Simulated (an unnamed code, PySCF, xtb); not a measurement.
Bonds broken one at a time in the series silaethenyl-X. All species are isolated molecules in the gas phase. One relaxed conformer stands for each flexible species; it need not be the lowest. Strings in code marks are SMILES. Quantity: homolytic bond dissociation enthalpy at 298 K (no spin–orbit term). Enthalpy corrections at 298 K come from GFN2-xTB frequencies (xtb). Level 1: PBE-D3(BJ)/def2-TZVP // PBE0-D3(BJ)/def2-TZVP (PySCF). Level 2: frozen-core CCSD(T)/def2-TZVPP // PBE0-D3(BJ)/def2-TZVP (unnamed code).

```
case                                                                                                                                 level 1 (kcal/mol)  level 2 (kcal/mol)
-----------------------------------------------------------------------------------------------------------------------------------  ------------------  ------------------
S–C bond of `C=[SiH]SC` (C–Si–S–C torsion 0°), giving `C=[SiH][S]` and `[CH3]`                                                                     56.7                54.4
O–C bond of `C=[SiH]OC` (C–Si–O–C torsion 0°), giving `C=[SiH][O]` and `[CH3]`                                                                     61.9                61.5
C–C bond of `C=[SiH]C(C)=O` (C–Si–C–O torsion 0°), giving `C=[SiH][C]=O` (C–Si–C–O torsion 104°) and `[CH3]`                                       69.7                71.9
C–C bond of `C=[SiH]C(C)C` (C–Si–C–C torsion 1°), giving `C=[SiH][CH]C` (C–Si–C–C torsion 0°) and `[CH3]`                                          72.6            withheld
C–O bond of `C=[SiH]C(=O)O` (C–Si–C–O torsion 0°, Si–C–O–H torsion -180°), giving `C=[SiH][C]=O` (C–Si–C–O torsion 104°) and `[OH]`                99.0                97.6
```

### Question
Fit level 2 = a + b·x to the 4 complete rows by least squares, with x = level 1 in kcal/mol. Give a, b and the rms residual, and predict the withheld value.

### Answer
Means of the 4 rows: x̄ = 71.825, ȳ = 71.35 kcal/mol. Σ(x − x̄)² = 1070.3 and Σ(x − x̄)(y − ȳ) = 1066.3, so b = 0.996 and a = ȳ − b·x̄ = -0.19 kcal/mol. The rms residual is 1.68 kcal/mol. At x = 72.6 the line gives 72.1 kcal/mol. The run for C–C bond of `C=[SiH]C(C)C` (C–Si–C–C torsion 1°), giving `C=[SiH][CH]C` (C–Si–C–C torsion 0°) and `[CH3]` gave 75.1 kcal/mol, so the line is off by 3.0 kcal/mol, within twice the rms residual.

Codes: unnamed code, PySCF, xtb.
